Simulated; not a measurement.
Gas-phase electronic energies from the program, PBE0-D4/def2-TZVP geometries. CBS: MP2 limit from def2 TZ/QZ plus the TZ coupled-cluster correction, frozen cores. This one scheme is used for every species. Functionals use def2-TZVPP. Each species was taken in one conformer, which may not be the lowest.

`CC#N` + `CCO` → `CCOC#N` + CH₄  (substitution at a C–C bond)

| level | ΔE (kcal/mol) |
| --- | --- |
| r2SCAN0-D4 | 11.2 |
| B2PLYP | 11.8 |
| BLYP | 10.4 |
| r2SCANh | 10.6 |
| r2SCAN0 | 11.4 |
| HF/def2-SVP | 12.2 |
| HF/def2-QZVPP | 13.2 |
| MP2/CBS(def2) | 13.6 |

What does CCSD(T)/CBS give? (Estimate.)

The calculation gave: +13.3 kcal/mol. The listed levels differ from it by -2.1, -1.5, -2.9, -2.7, -1.9, -1.1, -0.1, 0.3 kcal/mol.

Largest T1 diagnostic among the species: 0.013.

The D4 term adds −0.7 kcal/mol with B3LYP and −0.4 kcal/mol with PBE0; it sums over pairs of atoms, weighted by their polarisabilities, and B3LYP, whose exchange is more repulsive, gets the larger term. From PBE to PBE0 (25 % exact exchange), in def2-TZVPP and without D4, ΔE moves by +1.3 kcal/mol. Leaving LDA and LC-ωPBE aside and taking each functional with its dispersion term where it has one, the values, not all of them listed here, spread over 2.9 kcal/mol, from BLYP-D4 to PBE-QIDH. LDA lies −1.0 kcal/mol from PBE without D4.

B3LYP here is the variant with VWN-RPA as its local correlation; programs differ in this.

CCSD(T)/CBS has its own doubt, a few kJ/mol and more with outer-core shells, so smaller differences from it don't rank the levels.

Wall times of runs on species here (5 to 10 atoms): BLYP-D4/def2-TZVPP single point (4 runs), 0.25 to 1.6 s each on 2 to 4 threads; CCSD(T)/def2-SVP single point (4 runs), 0.2 to 2.3 s each on 2 to 4 threads; MP2/def2-QZVPP single point (2 runs), 10 to 15 s each on 2 threads; PBE0-D4/def2-TZVP vibrational analysis (4 runs), 1.7 to 64 s each on 2 to 4 threads. They ran on AMD EPYC 9R45 or Intel Xeon Platinum 8488C (where recorded). Some hosts were shared, and the program was a development build.
